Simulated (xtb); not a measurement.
xtb input (GFN2-xTB):

```bash
xtb mol.xyz --gfn 2 --sp --chrg 0 --uhf 0
```
mol.xyz:
```
7

C      0.00730251     0.72966621    -0.37549954
O     -0.00620752     0.00386987     0.85399563
C     -0.00189134    -0.73303962    -0.36893813
H      0.93061888     1.25872279    -0.59031757
H     -0.90609301     1.27020733    -0.60372030
H     -0.92202229    -1.26408205    -0.59235198
H      0.91468960    -1.27556659    -0.57894924
```

End of the output:

```
         :::::::::::::::::::::::::::::::::::::::::::::::::::::
         ::                     SUMMARY                     ::
         :::::::::::::::::::::::::::::::::::::::::::::::::::::
         :: total energy             -10.345335085409 Eh    ::
         :: gradient norm              0.040912341719 Eh/a0 ::
         :: HOMO-LUMO gap              8.725051355969 eV    ::
         ::.................................................::
         :: SCC energy               -10.448104513697 Eh    ::
         :: -> isotropic ES            0.020466888785 Eh    ::
         :: -> anisotropic ES          0.000401579565 Eh    ::
         :: -> anisotropic XC          0.001572001115 Eh    ::
         :: -> dispersion             -0.001962746365 Eh    ::
         :: repulsion energy           0.102769428288 Eh    ::
         :: add. restraining           0.000000000000 Eh    ::
         :: total charge              -0.000000000000 e     ::
         :::::::::::::::::::::::::::::::::::::::::::::::::::::

           -------------------------------------------------
          |                Property Printout                |
           -------------------------------------------------

    * Orbital Energies and Occupations

         #    Occupation            Energy/Eh            Energy/eV
      -------------------------------------------------------------
         1        2.0000           -0.7160610             -19.4850
         2        2.0000           -0.6316304             -17.1875
         3        2.0000           -0.6119867             -16.6530
         4        2.0000           -0.5711073             -15.5406
         5        2.0000           -0.5435685             -14.7913
         6        2.0000           -0.5169888             -14.0680
         7        2.0000           -0.4805059             -13.0752
         8        2.0000           -0.4685945             -12.7511
         9        2.0000           -0.4232163             -11.5163 (HOMO)
        10                         -0.1025766              -2.7913 (LUMO)
        11                          0.0497971               1.3550
        12                          0.0918936               2.5006
        13                          0.1463905               3.9835
        14                          0.1581970               4.3048
        15                          0.2986605               8.1270
Note: The following floating-point exceptions are signalling: IEEE_DENORMAL
normal termination of xtb
        16                          0.3239873               8.8161
      -------------------------------------------------------------
                  HL-Gap            0.3206397 Eh            8.7251 eV
             Fermi-level           -0.2628965 Eh           -7.1538 eV

     #   Z          covCN         q      C6AA      α(0)
     1   6 C        3.677     0.064    19.719     6.362
     2   8 O        1.696    -0.329    19.502     5.962
     3   6 C        3.677     0.064    19.719     6.362
     4   1 H        0.925     0.050     2.319     2.381
     5   1 H        0.925     0.050     2.319     2.381
     6   1 H        0.925     0.050     2.319     2.381
     7   1 H        0.925     0.050     2.319     2.381

 Mol. C6AA /au·bohr⁶  :        374.026847
 Mol. C8AA /au·bohr⁸  :       7847.917312
 Mol. α(0) /au        :         28.210688

Wiberg/Mayer (AO) data.
largest (>0.10) Wiberg bond orders for each atom

 ---------------------------------------------------------------------------
     #   Z sym  total        # sym  WBO       # sym  WBO       # sym  WBO
 ---------------------------------------------------------------------------
     1   6 C    3.911 --     3 C    1.008     4 H    0.975     5 H    0.975
                             2 O    0.950
     2   8 O    1.958 --     3 C    0.950     1 C    0.950
     3   6 C    3.911 --     1 C    1.008     6 H    0.975     7 H    0.975
                             2 O    0.950
     4   1 H    0.997 --     1 C    0.975
     5   1 H    0.997 --     1 C    0.975
     6   1 H    0.997 --     3 C    0.975
     7   1 H    0.997 --     3 C    0.975
 ---------------------------------------------------------------------------

Topologies differ in total number of bonds
Writing topology from bond orders to xtbtopo.mol

molecular dipole:
                 x           y           z       tot (Debye)
 q only:        0.006      -0.004      -0.844
   full:        0.007      -0.004      -0.898       2.282
molecular quadrupole (traceless):
                xx          xy          yy          xz          yz          zz
 q only:        0.178       0.008       1.363       0.012      -0.013      -1.541
  q+dip:        2.200      -0.004       1.607       0.044      -0.025      -3.807
   full:        1.256       0.003       1.723       0.031      -0.021      -2.979

           -------------------------------------------------
          | TOTAL ENERGY              -10.345335085409 Eh   |
          | GRADIENT NORM               0.040912341719 Eh/α |
          | HOMO-LUMO GAP               8.725051355969 eV   |
           -------------------------------------------------

------------------------------------------------------------------------
------------------------------------------------------------------------
 total:
 SCF:
```
